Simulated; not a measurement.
Job for the program: R-CCSD(T)/aug-cc-pVDZ on NH3 (SMILES N) with ghost functions, monomers drawn apart or pushed together.

Input:
```yaml
crystal:
  periodic: [false, false, false]
  atoms:
    - {symbol: N, position_ang: [0.00140146, -0.17523242, 0.29841784]}
    - {symbol: H, position_ang: [0.23762390, -0.88215015, -0.38847313]}
    - {symbol: H, position_ang: [-0.14930473, 0.69280266, -0.20278622]}
    - {symbol: H, position_ang: [0.81220576, -0.04631168, 0.89496808]}
basis:
  gaussian:
    orbitals: aug-cc-pVDZ
    ghost_atoms:
      - {symbol: C, position_ang: [0.58101160, -0.64371620, 5.40238743]}
      - {symbol: F, position_ang: [1.81555165, -0.27009520, 4.85962799]}
      - {symbol: H, position_ang: [0.27909796, 0.11808232, 6.12167063]}
      - {symbol: H, position_ang: [-0.13802643, -0.71683584, 4.58757044]}
      - {symbol: H, position_ang: [0.70361712, -1.60576091, 5.90072068]}
magnetization: {spin_polarized: false}
correlation: {method: ccsd_t, electrons: outside_noble_gas}
scf: {lower_state_search: off}
```

Program output:

```
WARN dft: RAYON_NUM_THREADS=1 ignored (pool sized by the plan → 1); use --threads N
Functional definition: HF
these checks for a lower state are left out or cut short: stability, starts, cluster_reference, orbital_swaps, neighbouring_geometries, increment
integrals: 0.19 GiB planned
982 factors; integrals over basis functions are off by at most 8.4e-4 eV
mean field: 0.18 GiB planned
mean field evaluation 1: about -1527.4376 eV, gradient 3.1e1 eV
mean field evaluation 2: about -1527.4372 eV, gradient 3.1e1 eV
mean field evaluation 4: about -1529.4136 eV, gradient 1.6e0 eV
mean field evaluation 8: about -1529.4252 eV, gradient 6.4e-4 eV
mean field -1529.42524391 eV, -56.2053410322 hartree, gradient 2.5e-6 eV, S^2 0.000000; 0 other end points of the search recorded, 0 dependent functions left out
1 core orbitals not correlated
reference -1529.42524391 eV, -56.2053410322 hartree; 4, 4 occupied and 118, 118 virtual orbitals, 982 factors
second order -5.42863668 eV of doubles, -0.00000000 eV of singles
coupled cluster: 0.57 GiB planned
cycle   1  -5.68701716 eV  change   -2.6e-1 eV  update   4.4e-2
cycle   2  -5.81279973 eV  change   -1.3e-1 eV  update   1.3e-2
cycle   3  -5.83824887 eV  change   -2.5e-2 eV  update   5.4e-3
cycle   4  -5.83749066 eV  change    7.6e-4 eV  update   1.3e-3
cycle   5  -5.83744437 eV  change    4.6e-5 eV  update   4.8e-4
cycle   6  -5.83745452 eV  change   -1.0e-5 eV  update   1.5e-4
cycle   7  -5.83741608 eV  change    3.8e-5 eV  update   5.9e-5
cycle   8  -5.83740685 eV  change    9.2e-6 eV  update   2.5e-5
cycle   9  -5.83740653 eV  change    3.2e-7 eV  update   9.6e-6
perturbative correction -0.14887164 eV, -0.0054709320 hartree
Total energy: -1535.41152209 eV, -56.4253326975 hartree
Checks for a lower state left out: stability, starts, cluster_reference, orbital_swaps, neighbouring_geometries, increment
```

The run converged.

Cost: around 6 core-seconds (rough).
